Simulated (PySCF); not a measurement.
Ligands exchanged one at a time, C F-H. Isolated molecules, 0 K electronic values unless said otherwise. Strings in code marks are SMILES.

The vertical ionisation energy (Delta-SCF) from two functionals at the same geometries (B3LYP-D3(BJ)/def2-TZVP), both in PySCF: PBE-D3(BJ)/def2-TZVP and B3LYP-D3(BJ)/def2-TZVP. B3LYP has the VWN-RPA correlation part, as in Gaussian. Delta-SCF ions had no search for a lower state. 

```
species                            PBE-D3(BJ)/def2-TZVP (eV)  B3LYP-D3(BJ)/def2-TZVP (eV)
---------------------------------  -------------------------  ---------------------------
1 of 4 F replaced by H (`FC(F)F`)                      13.68                        14.38
2 of 4 F replaced by H (`FCF`)                         12.39                        13.00
3 of 4 F replaced by H (`CF`)                          12.65                        13.03
```

Over these rows, drawn at random from the members with no instability flagged (it was tested for open shells, ions and some series alone), PBE minus B3LYP-D3(BJ): mean -0.56 eV, from -0.70 eV to -0.38 eV.
